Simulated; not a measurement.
C$_{2}$H$_{2}$O$_{2}$S at its PBE0-D4/def2-TZVP geometry, where that method's forces vanish. The species carries charge 0 and has multiplicity 1. The bonds changed during the relaxation, so this is another structure than the one it started from.

```xyz
7

O     0.5488    1.4588   -1.1320
C     0.2130    1.1754    0.0762
C    -0.0521   -0.2078    0.3937
O    -1.2565   -0.4685    0.8746
S     1.2166   -1.2403    0.3195
H     0.5861    0.6695   -1.7169
H    -1.2558   -1.3870    1.1849
```

Problem. What forces (eV/Å) does ωB97M-V/def2-TZVPP give on these atoms? (Estimate.)

Solution. The calculation gave: 
```
O1   0.017 -0.202 -0.247
C2  -0.100  0.503  0.229
C3   0.317 -0.363 -0.052
O4  -0.126 -0.086  0.059
S5  -0.119  0.001 -0.019
H6   0.019  0.072  0.068
H7  -0.008  0.075 -0.038
```

Wall-clock times of runs on this molecule (7 atoms): PBE0-D4/def2-TZVPP single point, 3.5 s; PBE0-D4/def2-TZVP vibrational analysis, 2.1 min. They ran on 2 threads of Arm Neoverse V1. The hosts were shared, and the program was a development build.
